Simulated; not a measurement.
Job for the program: R-CCSD(T)/aug-cc-pV(D+d)Z on CH2O2 (SMILES O=CO) with ghost functions, monomers drawn apart or pushed together. Files ending in .json are basis or fitting sets from the Basis Set Exchange.

Input:
```yaml
crystal:
  periodic: [false, false, false]
  atoms:
    - {symbol: O, position_ang: [1.15546699, -0.23507663, 2.85149574]}
    - {symbol: C, position_ang: [0.26504824, -0.10626186, 3.65761705]}
    - {symbol: O, position_ang: [-0.99890450, 0.19499382, 3.38505825]}
    - {symbol: H, position_ang: [0.40744807, -0.22796196, 4.73699124]}
    - {symbol: H, position_ang: [-1.11587390, 0.30176115, 2.41931207]}
basis:
  gaussian:
    orbitals: aug-cc-pV_D+d_Z.json
    ghost_atoms:
      - {symbol: Cl, position_ang: [-0.27068733, 0.32754095, -0.09807415]}
      - {symbol: H, position_ang: [0.58689984, 0.05791804, 0.85843757]}
magnetization: {spin_polarized: false}
correlation: {method: ccsd_t, electrons: outside_noble_gas}
scf: {lower_state_search: off}
```

It printed:

```
WARN dft: RAYON_NUM_THREADS=1 ignored (pool sized by the plan → 1); use --threads N
Functional definition: HF
these checks for a lower state are left out or cut short: stability, starts, cluster_reference, orbital_swaps, neighbouring_geometries, increment
integrals: 0.24 GiB planned
1112 factors; integrals over basis functions are off by at most 7.1e-4 eV
mean field: 0.26 GiB planned
mean field evaluation 1: about -5134.4270 eV, gradient 3.9e1 eV
mean field evaluation 2: about -5134.4285 eV, gradient 3.9e1 eV
mean field evaluation 4: about -5137.3785 eV, gradient 3.5e0 eV
mean field evaluation 8: about -5137.4234 eV, gradient 4.2e-1 eV
mean field -5137.42503325 eV, -188.7968877002 hartree, gradient 3.0e-6 eV, S^2 0.000000; 0 other end points of the search recorded, 0 dependent functions left out
3 core orbitals not correlated
reference -5137.42503325 eV, -188.7968877002 hartree; 9, 9 occupied and 116, 116 virtual orbitals, 1112 factors
second order -14.40337739 eV of doubles, -0.00000000 eV of singles
coupled cluster: 0.70 GiB planned
cycle   1  -14.18442982 eV  change    2.2e-1 eV  update   1.0e-1
cycle   2  -14.58721639 eV  change   -4.0e-1 eV  update   3.1e-2
cycle   3  -14.69734190 eV  change   -1.1e-1 eV  update   1.7e-2
cycle   4  -14.68715472 eV  change    1.0e-2 eV  update   4.1e-3
cycle   5  -14.68466990 eV  change    2.5e-3 eV  update   1.8e-3
cycle   6  -14.68547152 eV  change   -8.0e-4 eV  update   5.3e-4
cycle   7  -14.68534050 eV  change    1.3e-4 eV  update   2.0e-4
cycle   8  -14.68519543 eV  change    1.5e-4 eV  update   6.9e-5
cycle   9  -14.68520230 eV  change   -6.9e-6 eV  update   2.8e-5
cycle  10  -14.68521621 eV  change   -1.4e-5 eV  update   1.1e-5
perturbative correction -0.51998972 eV, -0.0191092699 hartree
Total energy: -5152.63023918 eV, -189.3556687117 hartree
Checks for a lower state left out: stability, starts, cluster_reference, orbital_swaps, neighbouring_geometries, increment
```

The calculation finished and met its thresholds.

Cost: roughly 21 core-seconds.
